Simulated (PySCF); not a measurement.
Several molecules and their computed UV-vis stick spectra, shuffled. Level of theory: PySCF, TDDFT B3LYP/def2-SVPD, vertical, gas phase, core orbitals frozen in the response. Geometries: PBE0-D3(BJ)/def2-SVP; one conformer of each isolated species. Triplets are in the Tamm–Dancoff approximation. Ions are computed without counter-ions or solvent.

A. `[Cl][Cu]`
B. `[O+]#[C-]->[Cu+](<-[C-]#[O+])<-[C-]#[O+]`
C. `B1NBNBN1C1CC1`
D. `COC1(F)CC2(CCC2)C1`

Lowest singlet levels (six at most, fewer where fewer were computed) with oscillator strengths:

1. 2.47 eV (f 0.016 summed over 2 states); 2.72 eV (f 0.017); 2.88 eV (f 0.000 summed over 2 states); 4.07 eV (f 0.001 summed over 2 states); 5.61 eV (f 0.024); 5.77 eV (f 0.000 summed over 2 states); T1 2.07 eV
2. 6.28 eV (f 0.009); 6.54 eV (f 0.123); 6.75 eV (f 0.006); 7.00 eV (f 0.002); 7.02 eV (f 0.007); 7.12 eV (f 0.106); T1 5.72 eV
3. 4.83 eV (f 0.000); 4.85 eV (f 0.000); 5.41 eV (f 0.028); 5.61 eV (f 0.010 summed over 2 states); 5.88 eV (f 0.001); 6.24 eV (f 0.333 summed over 2 states); T1 4.62 eV
4. 7.25 eV (f 0.002); 7.53 eV (f 0.007); 7.88 eV (f 0.034); 7.94 eV (f 0.064); 7.99 eV (f 0.020); 8.02 eV (f 0.019); T1 7.17 eV

Question: Match each spectrum to its molecule.

Answer: 1 = A, 2 = C, 3 = B, 4 = D.
- A: S1 at 2.47 eV, HOMO-1/HOMO→LUMO (≥93%); for S1 the Löwdin share of copper is 38% in HOMO and 83% in LUMO; HOMO -7.15 and LUMO -3.30 eV; point group C∞v, 4 of its 10 listed states under f = 0.0005.
- B: S1 at 4.83 eV, HOMO→LUMO (99%); for S1 the Löwdin share of copper is 76% in HOMO and 21% in LUMO; HOMO -14.25 and LUMO -8.06 eV; point group D3h, 2 of its 8 listed states under f = 0.0005.
- C: S1 at 6.28 eV, HOMO→LUMO+1 (79%), HOMO-1→LUMO (18%); Löwdin shares by element: HOMO nitrogen 34% or more, carbon 30% (atoms not listed hold the other 36%); LUMO boron 50%, nitrogen 10% or more (atoms not listed hold the other 39%); HOMO -7.27 and LUMO -0.06 eV; point group Cs.
- D: S1 at 7.25 eV, HOMO→LUMO (82%), HOMO→LUMO+1 (16%); Löwdin shares by element: HOMO oxygen 41%, carbon 28% or more (atoms not listed hold the other 31%); LUMO carbon 26% or more, hydrogen 7% or more (atoms not listed hold the other 67%); HOMO -7.68 and LUMO 0.41 eV.

A slash joins orbitals within 0.01 eV of each other, whose weights are summed (≥ marks a lower bound).

Run times: 4 timed runs behind this (TDDFT B3LYP/def2-SVPD; inputs of 2 to 23 atoms) took 7.6 s to 10 min of wall time each, on one thread of Arm Neoverse V1 or Intel Xeon Platinum 8375C (where recorded). Some hosts were shared with other jobs.
